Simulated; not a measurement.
Results of r²SCAN-D4 (PAW) for rock-salt ScN.

Run with plane-wave cutoff 560 eV, 14×14×14 k mesh, Fermi–Dirac smearing 0.01 eV, scalar-relativistic PAW data made under PBE.

Pressure at four volumes; x = ln(V/11.265 Å³). One pressure is withheld.

| V (Å³/atom) | x | P (GPa) |
|---|---|---|
| 10.589 | -0.0619 | 15.23 |
| 11.265 | 0.0000 | 0.02 |
| 11.716 | 0.0393 | -7.83 |
| 11.941 | 0.0583 | ? |

Pass a parabola P(x) through the three rows shown, estimate the bulk modulus and its pressure derivative near zero pressure, and predict the withheld pressure.

Slopes between the rows: (0.02 − (15.23))/(0.0000 − (-0.0619)) = -245.72 and (-7.83 − (0.02))/(0.0393 − (0.0000)) = -199.75 GPa. Their difference over the span 0.1012 is c = 45.97/0.1012 = 454.2 GPa, so P(x) = 15.23 + (-245.72)(x − (-0.0619)) + 454.2 (x − (-0.0619))(x − (0.0000)). At the middle row B = −dP/dx = −[-245.72 + 454.2 × 0.0619] = 217.6 GPa, and B′ = dB/dP = 2c/B = 4.2. At x = 0.0583 the parabola gives -11.12 GPa; the run gives -11.20 GPa. The Birch–Murnaghan fit to the energies at all volumes has B0 = 217 GPa and B′ = 4.1.
